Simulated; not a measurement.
Input file:

```yaml
crystal:
  periodic: [false, false, false]
  atoms:
    - {symbol: Zr, position_ang: [0.000000, 0.000000, 0.000000]}
    - {symbol: Zr, position_ang: [0.000000, 0.000000, 2.267200]}
basis:
  gaussian: {orbitals: def2-SVP}
total_charge: 1
magnetization: {spin_polarized: false, initial_magnetization: 1}
correlation: {method: ccsdt_q, electrons: outside_noble_gas}
```

```sh
$ dft run in.yaml --threads 2 --pin off --events-out ev --progress --plain --max-ram 24576MiB --backend cuda --devices 0, --max-vram 18GiB
```

Log:

```
1112 factors; integrals over basis functions are off by at most 1.8e-7 eV
mean field evaluation 1: about -2517.5472 eV, gradient 3.4e1 eV
mean field evaluation 2: about -2517.8852 eV, gradient 3.4e1 eV
mean field evaluation 4: about -2520.7459 eV, gradient 1.7e0 eV
mean field evaluation 8: about -2520.7825 eV, gradient 1.2e-1 eV
mean field evaluation 16: about -2520.7694 eV, gradient 8.9e-1 eV
mean field evaluation 32: about -2517.7891 eV, gradient 2.3e1 eV
mean field evaluation 64: about -2519.3840 eV, gradient 8.3e0 eV
mean field evaluation 96: about -2520.7859 eV, gradient 1.0e-2 eV
mean field evaluation 128: about -2520.7828 eV, gradient 1.3e-6 eV
mean field evaluation 160: about -2520.0328 eV, gradient 1.2e0 eV
...
cycle  18  -5.53668209 eV  change   -4.4e-6 eV  update   1.9e-5
cycle  19  -5.53666525 eV  change    1.7e-5 eV  update   1.2e-5
cycle  20  -5.53667144 eV  change   -6.2e-6 eV  update   7.3e-6
cycle  21  -5.53666615 eV  change    5.3e-6 eV  update   4.2e-6
cycle  22  -5.53666409 eV  change    2.1e-6 eV  update   2.8e-6
cycle  23  -5.53666400 eV  change    9.0e-8 eV  update   1.9e-6
cycle  24  -5.53666075 eV  change    3.3e-6 eV  update   1.4e-6
cycle  25  -5.53666212 eV  change   -1.4e-6 eV  update   8.6e-7
cycle  26  -5.53666261 eV  change   -4.9e-7 eV  update   4.6e-7
cycle  27  -5.53666303 eV  change   -4.2e-7 eV  update   2.7e-7
perturbative correction -0.10273765 eV, -0.0037755390 hartree
Total energy: -2526.42222399 eV, -92.8443042612 hartree
```

Ran on 2 threads of AMD EPYC 7R13 with a shared H100 80 GB, shared host: 70 s wall, 0.84 GiB peak host memory.
